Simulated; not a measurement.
Program: an electronic-structure code.

The input (input.yaml):

```yaml
crystal:
  periodic: [false, false, false]
  atoms:
    - { symbol: C, position_ang: [-0.589697, 0.800263, -0.475976] }
    - { symbol: Si, position_ang: [1.015639, -0.129637, -0.065699] }
    - { symbol: S, position_ang: [0.674977, -1.91724, 1.116126] }
    - { symbol: H, position_ang: [-0.351755, 1.7359, -1.022591] }
    - { symbol: H, position_ang: [-1.131149, 1.060507, 0.457658] }
    - { symbol: H, position_ang: [-1.259044, 0.18918, -1.113865] }
    - { symbol: H, position_ang: [1.89796, 0.701569, 0.836593] }
    - { symbol: H, position_ang: [-0.164631, -2.497642, 0.211954] }
magnetization:
  spin_polarized: true
  initial_magnetization: 1
basis:
  gaussian: { orbitals: def2-SVP }
hamiltonian:
  xc: pbe
  dispersion: d4
neb:
  order_check: false
  images: 0
  f_tol: 0.03
  max_iterations: 8
  final_atoms:
    - { symbol: C, position_ang: [-0.57385315, 0.82758603, -0.43844435] }
    - { symbol: Si, position_ang: [1.01280568, -0.01735664, 0.17712234] }
    - { symbol: S, position_ang: [0.6697068, -2.0591642, 0.82551379] }
    - { symbol: H, position_ang: [-0.97772867, 0.32009043, -1.3372234] }
    - { symbol: H, position_ang: [-0.36081116, 1.88304327, -0.70540593] }
    - { symbol: H, position_ang: [-1.34999956, 0.80976903, 0.35528869] }
    - { symbol: H, position_ang: [1.52199478, 0.65003156, 1.43349286] }
    - { symbol: H, position_ang: [0.1501853, -2.47109949, -0.36614399] }
  initial_path:
    images:
      - { positions_ang: [[-0.589697, 0.800263, -0.475976], [1.015639, -0.129637, -0.065699], [0.674977, -1.91724, 1.116126], [-0.351755, 1.7359, -1.022591], [-1.131149, 1.060507, 0.457658], [-1.259044, 0.18918, -1.113865], [1.89796, 0.701569, 0.836593], [-0.164631, -2.497642, 0.211954]] }
      - { positions_ang: [[-0.57174389, 0.78547727, -0.45035338], [1.01603892, -0.0989751, -0.01989766], [0.65219134, -1.93443412, 1.04010903], [-0.38082715, 1.5634071, -1.13818596], [-1.04179314, 1.21291, 0.38477844], [-1.29706912, 0.1694135, -0.90430605], [1.84460895, 0.71819721, 0.93346311], [-0.12910591, -2.47309585, 0.09859246]] }
      - { positions_ang: [[-0.55379078, 0.77069153, -0.42473076], [1.01643884, -0.06831321, 0.02590368], [0.62940567, -1.95162824, 0.96409207], [-0.40989929, 1.3909142, -1.25378092], [-0.95243728, 1.365313, 0.31189888], [-1.33509424, 0.149647, -0.69474709], [1.7912579, 0.73482542, 1.03033322], [-0.09358082, -2.4485497, -0.01476908]] }
      - { positions_ang: [[-0.53583767, 0.7559058, -0.39910814], [1.01683876, -0.03765131, 0.07170502], [0.60662001, -1.96882236, 0.8880751], [-0.43897144, 1.21842129, -1.36937588], [-0.86308142, 1.517716, 0.23901932], [-1.37311936, 0.1298805, -0.48518814], [1.73790685, 0.75145363, 1.12720333], [-0.05805573, -2.42400355, -0.12813062]] }
      - { positions_ang: [[-0.51788456, 0.74112006, -0.37348552], [1.01723868, -0.00698942, 0.11750636], [0.58383434, -1.98601648, 0.81205814], [-0.46804359, 1.04592839, -1.48497084], [-0.77372556, 1.670119, 0.16613976], [-1.41114448, 0.110114, -0.27562918], [1.6845558, 0.76808185, 1.22407345], [-0.02253064, -2.3994574, -0.24149216]] }
      - { positions_ang: [[-0.5318767, 0.76273656, -0.38972523], [1.01613043, -0.00958122, 0.13241035], [0.60530245, -2.00430341, 0.81542205], [-0.59546486, 0.8644689, -1.44803398], [-0.67049696, 1.72335007, -0.05174666], [-1.39585825, 0.28502776, -0.11789972], [1.64391555, 0.73856927, 1.2764283], [0.02064834, -2.41736792, -0.27265512]] }
      - { positions_ang: [[-0.54586885, 0.78435305, -0.40596494], [1.01502218, -0.01217303, 0.14731435], [0.62677057, -2.02259034, 0.81878596], [-0.72288613, 0.68300941, -1.41109712], [-0.56726836, 1.77658114, -0.26963309], [-1.38057202, 0.45994151, 0.03982975], [1.60327529, 0.7090567, 1.32878315], [0.06382733, -2.43527845, -0.30381808]] }
      - { positions_ang: [[-0.559861, 0.80596954, -0.42220464], [1.01391393, -0.01476484, 0.16221835], [0.64823868, -2.04087727, 0.82214988], [-0.8503074, 0.50154992, -1.37416026], [-0.46403976, 1.8298122, -0.48751951], [-1.36528579, 0.63485527, 0.19755922], [1.56263503, 0.67954413, 1.38113801], [0.10700631, -2.45318897, -0.33498103]] }
      - { positions_ang: [[-0.57385315, 0.82758603, -0.43844435], [1.01280568, -0.01735664, 0.17712234], [0.6697068, -2.0591642, 0.82551379], [-0.97772867, 0.32009043, -1.3372234], [-0.36081116, 1.88304327, -0.70540593], [-1.34999956, 0.80976903, 0.35528869], [1.52199478, 0.65003156, 1.43349286], [0.1501853, -2.47109949, -0.36614399]] }
```

Launched with:

```bash
$ dft run input.yaml --threads 2 --pin off --max-ram 3072MiB --backend cpu --events-out ev --progress --plain --runs-dir out
```

Task: What happens when this is run?

Result: The input was rejected before any iteration.

```
Error: 2 input errors — fix all and re-run
  1. invalid value for `neb.images`: must be ≥ 1; got 0
  2. invalid value for `neb.initial_path`: its number of entries is 9 where neb.images is 0 — a listed band holds both endpoints and every movable image in path order, neb.images + 2 = 2 entries, and is never re-spaced: set neb.images to 7, or list 2 entries
```

The PBE-D4/def2-SVP path search behind this (8 atoms in its input) lasted 0.02 s of wall time on 2 threads of Arm Neoverse V2. The host was shared, so the time is rough. The program was a development build.
